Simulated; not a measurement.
Saddle point of C₂H₆O₃, singlet (C₂H₄O₂ (CC(=O)O) + H₂O → C₂H₄O₂ (C=C(O)O) + H₂O; bonds formed: H1–O7, O5–H6; bonds broken: H1–C2, H6–O7), PBE0-D4/def2-TZVP structure:

```xyz
11
angstrom
H 0.8999 0.1625 0.7851
C 0.4822 0.8604 -0.4817
C -0.7174 0.1348 -0.5048
O -1.8641 0.7608 -0.7409
O -0.7919 -1.0970 -0.1782
H 0.1072 -1.2085 0.6263
O 0.9456 -0.8250 1.4147
H 0.4057 1.9269 -0.6495
H 1.3070 0.3763 -0.9990
H -2.5751 0.1417 -0.5235
H 1.8007 -1.2328 1.2515
```

Energies are electronic, without zero-point energy. Barriers and step energies count from the start structure reached by relaxing down the imaginary mode; all methods use the PBE0-D4 structures, on which another method's saddle can fall below an end. Computed with an electronic-structure code (basis: def2-TZVPP, with def2-QZVPP for the basis limit); correlated methods freeze the cores. B3LYP uses VWN-RPA correlation. Extrapolation: Hartree–Fock as exp(−7.88 √X), correlation as X^−2.97.

| method | barrier (eV) | step energy (eV) |
| --- | --- | --- |
| SPW92 | 1.062 | 0.907 |
| PBE-D4 | 1.567 | 1.077 |
| BLYP-D4 | 1.771 | 1.111 |
| r2SCAN-D4 | 1.689 | 1.100 |
| B97M-V | ? | 1.127 |
| PBE0-D4 | ? | 1.085 |
| B3LYP-D4 | 1.920 | 1.110 |
| r2SCAN0-D4 | 1.846 | 1.095 |
| BHLYP-D4 | ? | 1.132 |
| CAM-B3LYP-D4 | 1.945 | 1.115 |
| wB97X-V | 2.018 | 1.169 |
| wB97M-V | 1.974 | 1.095 |
| B2PLYP | 2.006 | 1.153 |
| PBE-QIDH | 1.948 | 1.132 |
| RPA on PBE | 2.053 | 1.161 |
| HF | 2.844 | 1.275 |
| MP2 | 1.965 | 1.144 |
| CCSD | 2.212 | 1.143 |
| CCSD(T) | 2.067 | 1.130 |

Problem. Fill in the withheld barriers. (An estimate is asked for; the value comes from the calculation.)

Solution. Computed: PBE0-D4 1.781; B97M-V 1.980; BHLYP-D4 2.186 eV. Each is the energy of the saddle less that of the start structure, by the same method.

For comparison, the barrier by CCSD(T) at an estimated basis limit (MP2 extrapolated from triple and quadruple zeta, plus CCSD(T) − MP2 in triple zeta) is 2.097 eV.

The T1 diagnostic stays at or below 0.015.

For scale, one of the runs: CCSD(T)/def2-TZVPP, 239 basis functions, launched by `dft run in.yaml --threads 4 --pin off --events-out ev --progress --plain --max-ram 9574MiB`. Hardware: 4 CPU threads of an Intel Xeon Platinum 8259CL, shared host. Wall time 110 s; peak host memory 5.1 GiB.
